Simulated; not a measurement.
System: rock-salt CsF. Method: BLYP (plane waves, PAW).

Run with plane-wave cutoff 520 eV, 10×10×10 k mesh, Fermi–Dirac smearing 0.01 eV, scalar-relativistic PAW data made under PBE.

Pressure at four volumes; x = ln(V/30.041 Å³). One pressure is withheld.

```tsv
V (Å³/atom)	x	P (GPa)
28.238	-0.0619	?
28.839	-0.0408	0.857
30.041	0.0000	0.000
31.843	0.0583	-0.948
```

Pass a parabola P(x) through the three rows shown, estimate the bulk modulus and its pressure derivative near zero pressure, and predict the withheld pressure.

Slopes between the rows: (0.000 − (0.857))/(0.0000 − (-0.0408)) = -21.00 and (-0.948 − (0.000))/(0.0583 − (0.0000)) = -16.26 GPa. Their difference over the span 0.0991 is c = 4.74/0.0991 = 47.8 GPa, so P(x) = 0.857 + (-21.00)(x − (-0.0408)) + 47.8 (x − (-0.0408))(x − (0.0000)). At the middle row B = −dP/dx = −[-21.00 + 47.8 × 0.0408] = 19.0 GPa, and B′ = dB/dP = 2c/B = 5.0. At x = -0.0619 the parabola gives 1.363 GPa; the run gives 1.372 GPa. The Birch–Murnaghan fit to the energies at all volumes has B0 = 18.9 GPa and B′ = 5.1.

Note: the cell is over a tenth larger than the published one: the level's own overestimate first of all, though another phase or state, or a fault of the published cell, is possible.

Spin–orbit coupling is not included.
